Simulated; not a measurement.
Reactions of `NCCCF`.

Gas-phase electronic energies from the program, PBE0-D4/def2-TZVP geometries. CBS: MP2 limit from def2 TZ/QZ plus the TZ coupled-cluster correction, frozen cores. This one scheme is used for every species, atoms too. DFT in def2-TZVPP. B3LYP here is the variant with VWN-RPA as its local correlation; programs differ in this. No spin–orbit coupling; open shells (•) take unrestricted orbitals. Spin–orbit coupling would lower the free atoms: a little for C, F. Each species was taken in one conformer, which may not be the lowest.

```tsv
reaction	HF/CBS(def2) (kcal/mol)	PBE-D4 (kcal/mol)	B3LYP-D4 (kcal/mol)	CCSD(T)/CBS(def2) (kcal/mol)
`NCCCF` + CH₃NH₂ → `CNCN` + `CCF`	1.0	-0.4	-0.2	1.3
`NCCCF` + H₂S → `NCCS` + `CF`	5.5	2.9	3.3	4.0
`NCCCF` + H₂ → `CCCF` + NH₃	-26.5	-22.9	-23.8	-23.8
`NCCCF` → 3 C• + F• + 8 H• + N•	856.5	1207.4	1182.1	1180.1
`NCCCF` + `CC` → `CCCCF` + CH₃NH₂	1.2	0.8	0.8	0.7
```

Largest T1 diagnostic: 0.010, for `CCF`.

Wall-clock times of runs on species here: PBE0-D4/def2-TZVP vibrational analysis (12 runs), 0.15 s to 3.5 min each. They ran on 2 to 4 threads of various AMD EPYC, Arm Neoverse and Intel Xeon processors (where recorded). Some shared hosts; development build.
